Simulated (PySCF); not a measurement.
# triplet HS−: levels of theory compared

Aim: a comparison of 6 runs (U-wB97X-V/SBKJC, UB2PLYP/SBKJC, UPBE/SBKJC, NEVPT2(4,4)/SBKJC, UCCSD(T)/SBKJC, FCI/SBKJC) of triplet HS−. Input form: a Python script.

The results are computed with PySCF 2.14.0.

13 further runs of the same task are left out: 3 that didn't finish, 10 set aside as unsound or not needed.

## 1. The system as given

HS−: 2 atoms, total charge -1, spin state triplet. As SMILES of the parent species, `[SH-]`. Geometry: relaxed at PBE0-D4/def2-TZVPD. That shape belongs to the parent species and isn't relaxed for this state.

Bond lengths: S1–H2 1.346 Å.

## 2. The energy at U-wB97X-V/SBKJC (core potential) (run 1)

Input file input.py:

```python
from pyscf import gto, dft

system = gto.Mole()
system.atom = '''
S    0.574700  -0.187900   0.295500
H   -0.574700   0.187900  -0.295500
'''
system.charge = -1
system.max_memory = 1860
system.basis = 'sbkjc'
system.spin = 2
system.ecp = {'S': 'sbkjc'}
system.verbose = 4
system.build()

mf = dft.UKS(system)
mf.xc = 'wb97x-v'
mf.conv_tol = 1e-10
mf.grids.level = 5
mf.nlcgrids.level = 1
mf.kernel()
if not mf.converged:
    mf = mf.newton().run(mf.mo_coeff, mf.mo_occ)

e_final = mf.e_tot
print('E(%s) = %.9f' % ('WB97X-V', e_final))
```

Run with:

```
$ OMP_NUM_THREADS=1 python input.py
```

Output:

```text
PySCF version 2.14.0

[INPUT] num. atoms = 2
[INPUT] num. electrons = 8
[INPUT] charge = -1
[INPUT] spin (= nelec alpha-beta = 2S) = 2
[INPUT] symmetry False subgroup None
[INPUT] Mole.unit = angstrom
[INPUT] Symbol           X                Y                Z      unit          X                Y                Z       unit  Magmom
[INPUT]  1 S      0.574700000000  -0.187900000000   0.295500000000 AA    1.086025603788  -0.355079538806   0.558414069809 Bohr   0.0
[INPUT]  2 H     -0.574700000000   0.187900000000  -0.295500000000 AA   -1.086025603788   0.355079538806  -0.558414069809 Bohr   0.0

nuclear repulsion = 2.35894595498088
number of shells = 6
number of NR pGTOs = 19
number of NR cGTOs = 10
basis = sbkjc
ecp = {'S': 'sbkjc'}

[... 44 lines left out ...]
[... the frontier-level lines of each cycle are left out ...]
[... 1 line left out ...]
[... 5 lines left out ...]
[... 5 lines left out ...]
[... 5 lines left out ...]
[... 5 lines left out ...]
[... 5 lines left out ...]
[... 5 lines left out ...]

cycle= 7 E= -10.4933859917106  delta_E= -1.42e-07  |g|= 1.34e-05  |ddm|= 0.00473


cycle= 8 E= -10.4933859920454  delta_E= -3.35e-10  |g|= 1.82e-06  |ddm|= 0.000113


cycle= 9 E= -10.493385992052  delta_E= -6.59e-12  |g|= 2.07e-07  |ddm|= 9.08e-06


Extra cycle  E= -10.4933859920521  delta_E= -7.28e-14  |g|= 7.47e-08  |ddm|= 5.38e-07
converged SCF energy = -10.4933859920521  <S^2> = 2.0010247  2S+1 = 3.000683
E(WB97X-V) = -10.493385992
```

Wall time 4.8 s (1 thread of Arm Neoverse V1, shared host); peak memory 0.15 GiB.

## 3. A single-point energy at UB2PLYP/SBKJC (core potential) (run 2)

Input file mol.xyz:

```xyz
2

S      0.574700    -0.187900     0.295500
H     -0.574700     0.187900    -0.295500
```

Input file input.py:

```python
from pyscf import gto, dft, mp

mol = gto.M(
    atom='mol.xyz',
    charge=-1,
    spin=2,
    basis='sbkjc',
    ecp={'S': 'sbkjc'},
    max_memory=1860,
    verbose=3,
)

mf = dft.UKS(mol)
mf.xc = '0.53*HF + 0.47*B88, 0.73*LYP'
mf.conv_tol = 1e-10
mf.grids.level = 5
mf.kernel()
if not mf.converged:
    mf = mf.newton().run(mf.mo_coeff, mf.mo_occ)

pt = mp.MP2(mf).run()
energy = mf.e_tot + 0.27 * pt.e_corr
print('PT2 part  %.8f' % (0.27 * pt.e_corr))
print('E(%s) = %.9f' % ('B2PLYP', energy))
```

Run with:

```
$ OMP_NUM_THREADS=1 python input.py
```

Output:

```text
WARN: HOMO 0.173380431738994 >= LUMO -0.143702962060834

WARN: HOMO 0.22066633399215 >= LUMO 0.127818606548287

WARN: HOMO 0.229969775684833 >= LUMO 0.161379913784176

WARN: HOMO 0.224965314782577 >= LUMO 0.160555199757505

WARN: HOMO 0.224947932143374 >= LUMO 0.161271452157244

WARN: HOMO 0.224801882359193 >= LUMO 0.161282374255646

WARN: HOMO 0.224828272039529 >= LUMO 0.161328105165822

WARN: HOMO 0.22483046798818 >= LUMO 0.161333115246064

WARN: HOMO 0.224830518440529 >= LUMO 0.161333241821161

WARN: HOMO 0.224830552132872 >= LUMO 0.161333216199069

converged SCF energy = -10.4206334686132  <S^2> = 2.0013914  2S+1 = 3.0009275
E(UMP2) = -10.4546075256749  E_corr = -0.0339740570616757
E(SCS-UMP2) = -10.4558269360332  E_corr = -0.0351934674199701
PT2 part  -0.00917300
E(B2PLYP) = -10.429806464
```

Wall time 1.7 s (1 thread of Arm Neoverse V1, shared host); peak memory 0.15 GiB.

Runs 3 to 5 aren't shown in full; the table further down has their settings and results.

## 4. A single-point energy at FCI/SBKJC (core potential) (run 6)

Input file job.py:

```python
from pyscf import gto, mcscf

molecule = gto.M(
    atom='''
S      1.086026    -0.355080     0.558414
H     -1.086026     0.355080    -0.558414
''',
    max_memory=1860,
    basis='sbkjc',
    unit='bohr',
    spin=2,
    charge=-1,
    ecp={'S': 'sbkjc'},
    verbose=3,
)

mf = molecule.ROHF()
mf.conv_tol = 1e-10
mf.kernel()
if not mf.converged:
    mf = mf.newton().run(mf.mo_coeff, mf.mo_occ)

cas = mcscf.CASCI(mf, mf.mo_coeff.shape[-1] - 0, (molecule.nelec[0] - 0, molecule.nelec[1] - 0))  # full CI above the frozen core
cas.fix_spin_(ss=2.0)
cas.kernel()
e_final = cas.e_tot
print('E = %.10f Eh' % e_final)
```

Run with:

```
$ OMP_NUM_THREADS=1 python job.py
```

Output:

```text
converged SCF energy = -10.2817074983675
CASCI E = -10.3184073410690  E(CI) = -12.6773524864635  S^2 = 2.0000000
E = -10.3184073411 Eh
```

Run time: 1.1 s. Hardware: 1 thread of Arm Neoverse V1, shared host; peak memory 0.12 GiB.

## 5. Overview of the runs

```
run                               level  nlc grid  frozen core orbitals  energy (Eh)  HOMO energy (eV)   ⟨S²⟩  wall time
  1    U-wB97X-V/SBKJC (core potential)         1                     –   -10.493386              5.03  2.001      4.8 s
  2      UB2PLYP/SBKJC (core potential)         –                     0   -10.429806              6.12  2.001      1.7 s
  3         UPBE/SBKJC (core potential)         –                     –   -10.509059              7.92  2.000      1.5 s
  4  NEVPT2(4,4)/SBKJC (core potential)         –                     –   -10.310511                 –      –     0.91 s
  5     UCCSD(T)/SBKJC (core potential)         –                     0   -10.318328              4.47  2.003     0.77 s
  6          FCI/SBKJC (core potential)         –                     0   -10.318407                 –      –      1.1 s
```

## 6. What came out

| quantity | value |
| --- | --- |
| run 6: total energy | -10.31841 Eh |
| run 6: correlation energy | -36.7 mEh |

**Reading.** Against full CI in this basis: NEVPT2(4,4) +7.9 mEh; UCCSD(T) +0.1 mEh. Totals of different functionals can't be ranked against each other. In runs 1, 2, 3, 4, 5, 6 the HOMO lies above zero, so the outermost electron may be held by the basis alone. All runs together took 11 s, the longest 4.8 s.
